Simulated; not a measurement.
Reaction: HCl (chlorane, SMILES Cl) → Cl (doublet) + H (doublet) (the Cl-H bond breaks)
Each species at its own B3LYP-D3(BJ)/def2-TZVP minimum.

Property: bond dissociation energy (enthalpy at 298 K, B3LYP-D3(BJ) rigid-rotor harmonic-oscillator terms), in kJ/mol. Open shells are spin-unrestricted; no spin-orbit coupling. CBS(X,Y): correlation extrapolated as X^-3, Hartree-Fock from the larger set (Q,5: extrapolated as (X+1)exp(-9√X)). A bracket is a step between two methods taken in the basis named. Functionals run without relativity, which enters their misses. Double hybrids freeze cores in their MP2 part. 'core' is core correlation in cc-pwCVTZ (1s frozen past Ne), 'X2C' scalar relativity in cc-pVTZ-DK, both at CCSD(T). Full CI freezes restricted core orbitals, also for open shells; the composite that ends in it estimates full CI at the basis-set limit. Where a partner has so few electrons that a lower coupled-cluster level is exact, that level stands in.

From measured enthalpies of formation at 298 K: 103.1 kcal/mol (Active Thermochemical Tables 1.112 (ions: stationary electron), as tabulated in the package chemicals). The calculations leave out spin-orbit terms.

Question: What does PBE/def2-TZVPD give here, and how do the other levels compare?

Answer: PBE gives 430.9 kJ/mol, 0.6 kJ/mol below it. Errors of the others: B3LYP/def2-TZVPD -7.0; B2PLYP/def2-TZVPD -10.3; CCSD(T)/CBS(cc-pV(Q+d)Z,cc-pV(5+d)Z) + core + X2C 4.1; CCSD(T)/CBS(cc-pV(Q+d)Z,cc-pV(5+d)Z) + [CCSDT(Q) - CCSD(T)]/cc-pV(5+d)Z + [FCI - CCSDT(Q)]/cc-pV(D+d)Z + core + X2C 4.1 kJ/mol. Nearer than PBE as computed: none, but this rests on the missing spin-orbit coupling. It lowers the Cl atom and so the bond energy, which would remove most of the coupled-cluster levels' excess and take PBE further below the measured value.
